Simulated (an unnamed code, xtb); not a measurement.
Breaking the C1–H3 bond in C2H4 (SMILES C=C) (multiplicity 1 held, fragments rigid). Energies count from the point at 1.083 Å.
Geometry at that point (charge 0, multiplicity 1):
```xyz
6

C     -0.66203    -0.00498    -0.01849
C      0.66203     0.00498     0.01849
H     -1.23919     0.91177    -0.00780
H     -1.22385    -0.93029    -0.06098
H      1.23919    -0.91177     0.00780
H      1.22385     0.93029     0.06098
```

R- and RO- levels are restricted; in cc, def2 and unpolarised 6-31G sets they are followed outwards from rest. Unrestricted levels (U-) break spin symmetry where that is lower. Active spaces are followed from a long bond inwards. Levels need not reach the same state.

Cores are frozen in the correlated methods.

Codes used: the unnamed code with Gaussian orbitals; xtb for the GFN methods.  The GFN methods have no spin term and hold the electronic entropy of 300 K.

Energies in eV.

```csv
R (Å),GFN2-xTB,R-MP2/cc-pVDZ,U-CCSD(T)/cc-pVDZ,"FIC-MRCISD on CASSCF(2,2)/cc-pVDZ","FIC-MRCISD+Q on CASSCF(2,2)/cc-pVDZ"
0.867,1.22,1.49,1.52,1.51,1.51
0.975,0.22,0.33,0.34,0.34,0.34
1.083,0.00,0.00,0.00,0.00,0.00
1.192,0.17,0.14,0.12,0.12,0.12
1.300,0.54,0.52,0.49,0.49,0.49
1.463,1.22,1.30,1.22,1.23,1.23
1.625,1.94,2.14,2.01,2.00,2.00
1.896,3.06,3.43,3.21,3.12,3.13
2.167,3.97,4.49,4.11,3.92,3.93
2.492,4.76,5.42,4.71,4.50,4.51
2.925,5.40,6.16,4.94,4.82,4.84
3.467,5.75,6.44,4.99,4.94,4.95
```

Doubts at one or more of the structures used: a restricted determinant that unrestricted orbitals would lower (R-MP2/cc-pVDZ); a spin-contaminated determinant (U-CCSD(T)/cc-pVDZ); T1 above 0.05 (U-CCSD(T)/cc-pVDZ); the program's own flag: large difference (U-CCSD(T)/cc-pVDZ).
